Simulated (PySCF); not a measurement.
**C4H9NO (butyramide) at 5 levels**

Aim: a comparison of 5 runs (M06-L/6-31G*, PBE0/6-31G*, SVWN5/6-31G*, TPSS/6-31G*, CCSD(T)/6-31G*) of C4H9NO (butyramide). The job is set up through a Python script.

Program for the calculation: PySCF 2.14.0.

### Step 1. The system as given

The species is C4H9NO (15 atoms), meant as a singlet with charge 0. SMILES: `CCCC(N)=O`. The coordinates come from a GFN2-xTB relaxation. This is one conformer, not always the lowest.

Bond lengths: C1–C2 1.524 Å, C2–C3 1.533 Å, C3–C4 1.517 Å, C4–N5 1.356 Å, C4–O6 1.209 Å, C1–H7 1.087 Å, C1–H8 1.088 Å, C1–H9 1.087 Å, C2–H10 1.091 Å, C2–H11 1.093 Å, C3–H12 1.092 Å, C3–H13 1.090 Å, N5–H14 1.004 Å, N5–H15 1.006 Å. Some angles: C1–C2–C3 111.5°, C2–C3–C4 109.9°, C3–C4–N5 114.0°, C3–C4–O6 123.9°, N5–C4–O6 122.1°, C1–C2–H10 109.6°, C1–C2–H11 109.5°, C3–C2–H10 108.8°, C3–C2–H11 109.6°, C2–C1–H7 110.5°.

### Step 2. A single-point energy at M06-L/6-31G(d) (spherical functions) (run 1)

mol.xyz reads:

```xyz
15

C     -1.607100    -1.435980    -0.244910
C     -0.196410    -0.876130    -0.111920
C     -0.166130     0.634850    -0.366940
C      1.256510     1.149340    -0.257050
N      1.647350     1.424780     1.011420
O      1.998820     1.285560    -1.202150
H     -1.995020    -1.257660    -1.244890
H     -2.277070    -0.964250     0.471170
H     -1.608910    -2.507790    -0.062130
H      0.462360    -1.366980    -0.830470
H      0.187340    -1.086790     0.889510
H     -0.811300     1.148330     0.348370
H     -0.524930     0.837110    -1.376430
H      1.041750     1.288240     1.800270
H      2.592750     1.727370     1.176140
```

input.py reads:

```python
# butyramide
from pyscf import gto, dft

system = gto.M(
    atom='mol.xyz',
    basis='6-31g*',
    max_memory=1860,
    charge=0,
    verbose=3,
    spin=0,
)

mf = dft.RKS(system, xc='m06-l')
mf.conv_tol = 1e-10
mf.grids.level = 5
mf.kernel()
if not mf.converged:
    mf = mf.newton().run(mf.mo_coeff, mf.mo_occ)

energy = mf.e_tot
print(f'total energy: {energy:.8f} hartree')
```

On the command line:

```
OMP_NUM_THREADS=1 python input.py
```

The program printed:

```text
converged SCF energy = -287.793573075111
total energy: -287.79357308 hartree
```

Wall time 1.9 min (1 thread of Intel Xeon at 2.50GHz (Skylake/Cascade Lake), shared host); peak memory 0.6 GiB.

### Step 3. The energy at PBE0/6-31G(d) (spherical functions) (run 2)

input.py reads:

```python
# butyramide
from pyscf import gto, dft

molecule = gto.M(
    atom='''
C     -3.036979    -2.713609    -0.462813
C     -0.371161    -1.655646    -0.211498
C     -0.313940     1.199693    -0.693416
C      2.374460     2.171938    -0.485754
N      3.113040     2.692444     1.911307
O      3.777222     2.429356    -2.271734
H     -3.770041    -2.376633    -2.352501
H     -4.303039    -1.822168     0.890382
H     -3.040399    -4.739036    -0.117409
H      0.873734    -2.583218    -1.569361
H      0.354021    -2.053735     1.680930
H     -1.533135     2.170029     0.658324
H     -0.991974     1.581909    -2.601076
H      1.968622     2.434421     3.402017
H      4.899587     3.264256     2.222582
''',
    verbose=3,
    charge=0,
    basis='6-31g*',
    max_memory=1860,
    spin=0,
    unit='bohr',
)

mf = dft.RKS(molecule, xc='pbe0')
mf.conv_tol = 1e-10
mf.grids.level = 5
mf.kernel()
if not mf.converged:
    mf = mf.newton().run(mf.mo_coeff, mf.mo_occ)

energy = mf.e_tot
print('E(%s) = %.9f' % ('PBE0', energy))
```

On the command line:

```
OMP_NUM_THREADS=1 python input.py
```

The program printed:

```text
converged SCF energy = -287.498439855641
E(PBE0) = -287.498439856
```

Wall time 74 s (1 thread of Intel Xeon at 2.50GHz (Skylake/Cascade Lake), shared host); peak memory 0.54 GiB.

Runs 3 to 4 aren't shown in full; the table further down has their settings and results.

### Step 4. The energy at CCSD(T)/6-31G(d) (spherical functions) (run 5)

start.xyz reads:

```xyz
15
C4H9NO
C     -1.607100    -1.435980    -0.244910
C     -0.196410    -0.876130    -0.111920
C     -0.166130     0.634850    -0.366940
C      1.256510     1.149340    -0.257050
N      1.647350     1.424780     1.011420
O      1.998820     1.285560    -1.202150
H     -1.995020    -1.257660    -1.244890
H     -2.277070    -0.964250     0.471170
H     -1.608910    -2.507790    -0.062130
H      0.462360    -1.366980    -0.830470
H      0.187340    -1.086790     0.889510
H     -0.811300     1.148330     0.348370
H     -0.524930     0.837110    -1.376430
H      1.041750     1.288240     1.800270
H      2.592750     1.727370     1.176140
```

run.py reads:

```python
from pyscf import gto, scf, cc

mol = gto.M(
    atom='start.xyz',
    charge=0,
    verbose=3,
    spin=0,
    max_memory=1860,
    basis='6-31g*',
)

mf = scf.RHF(mol)
mf.conv_tol = 1e-10
mf.kernel()
if not mf.converged:
    mf = mf.newton().run(mf.mo_coeff, mf.mo_occ)

mycc = cc.CCSD(mf, frozen=6)
mycc.kernel()
e_t = mycc.ccsd_t()
energy = mycc.e_tot + e_t
print('Final energy', energy)
```

On the command line:

```
OMP_NUM_THREADS=1 python run.py
```

The program printed:

```text
converged SCF energy = -286.042351965966
E(CCSD) = -286.9406202641939  E_corr = -0.8982682982275689
CCSD(T) correction = -0.0263125424647819
Final energy -286.9669328066587
```

Run time: 2.5 min. Hardware: 1 thread of Intel Xeon at 2.50GHz (Skylake/Cascade Lake), shared host; peak memory 0.88 GiB.

### Step 5. All runs side by side

```tsv
run	level	integration grid	frozen core orbitals	energy (Eh)	dipole moment (D) of the reference	HOMO energy (eV)	LUMO energy (eV)	wall time
1	M06-L/6-31G* (spherical functions)	5	–	-287.793573	3.65	-5.51	0.46	1.9 min
2	PBE0/6-31G* (spherical functions)	5	–	-287.498440	3.73	-6.81	1.32	74 s
3	SVWN5/6-31G* (spherical functions)	5	–	-285.357003	3.63	-5.20	0.03	44 s
4	TPSS/6-31G* (spherical functions)	5	–	-287.871651	3.60	-5.18	0.39	1.8 min
5	CCSD(T)/6-31G* (spherical functions)	–	6	-286.966933	4.10	-10.98	5.41	2.5 min
```

### Step 6. Summary of results

| quantity | value |
| --- | --- |
| run 5: total energy | -286.96693 Eh |
| run 5: dipole moment (Hartree–Fock density) | 4.10 D |
| run 5: HOMO energy (Hartree–Fock orbitals) | -10.98 eV |
| run 5: LUMO energy (Hartree–Fock orbitals) | 5.41 eV |
| run 5: HOMO–LUMO gap (Hartree–Fock orbitals) | 16.39 eV |
| run 5: correlation energy (6 core orbitals frozen) | -924.6 mEh |
| run 5: (T) correction | -26.31 mEh |
| run 5: T1 diagnostic | 0.013 |

**Reading.** Over runs 1, 2, 3, 4 the dipole moment (its size) runs from 3.60 D (TPSS/6-31G*) to 3.73 D (PBE0/6-31G*). Over runs 1, 2, 3, 4 the HOMO–LUMO gap runs from 5.23 eV (SVWN5/6-31G*) to 8.12 eV (PBE0/6-31G*). Totals of different functionals can't be ranked against each other. All runs together took 8.1 min, the longest 2.5 min.
